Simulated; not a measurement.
Ideal-gas functions of BH₃OS (`OBS`) at 800 K and 1 bar, from a frequency run at PBE0-D4/def2-TZVP.

Molar mass 61.9 g/mol, point group Cs (symmetry number 1), electronic degeneracy 1, moments of inertia 10.413, 92.568, 102.981 u Å². Harmonic wavenumbers (cm⁻¹, unscaled): 340, 345, 599, 712, 838, 859, 1011, 1164, 1352, 2654, 2734, 3864.

Use S(trans) = R[1.5 ln M + 2.5 ln T − 1.1517]; rotational temperatures θ = 24.2544 K / I; S(rot) = R[ln(√π/σ · √(T³/θAθBθC)) + 1.5]; for each mode x = 1.438777 ν̃/T, S = R[x/(eˣ − 1) − ln(1 − e⁻ˣ)] and H = RT x/(eˣ − 1); 1 cm⁻¹ = 0.0119627 kJ/mol; R = 8.31446 J/(mol·K).

Task: By hand: the entropy, in J/(mol·K).

Result: Translation 180.8. Rotation: θ = 2.3292, 0.262, 0.2355 K, giving 108.7. Vibration, mode by mode: 12.53, 12.41, 8.09, 6.80, 5.65, 5.48, 4.40, 3.54, 2.71, 0.41, 0.36, 0.06, in all 62.5. Electronic 0.0. Sum 352.0 J/(mol·K).

Task: By hand: H − E and G − E in kJ/mol, counted from the electronic energy.

Result: Zero-point energy ½ × 16472 × 0.0119627 = 98.5; thermal vibration 28.7; translation, rotation and pV give 4 RT = 26.6. H − E = 153.8 kJ/mol, and G − E = 153.8 − 800 × 352.0/1000 = -127.8 kJ/mol.

Vibration gives 18 % of the entropy. The sum counts one conformer and one mirror image; others add a mixing term.

Wall-clock times of runs on this molecule (6 atoms): PBE0-D4/def2-TZVP relaxation, 6 s; PBE0-D4/def2-TZVP vibrational analysis, 20 s. They ran on 2 threads (processor not recorded). The program was a development build.
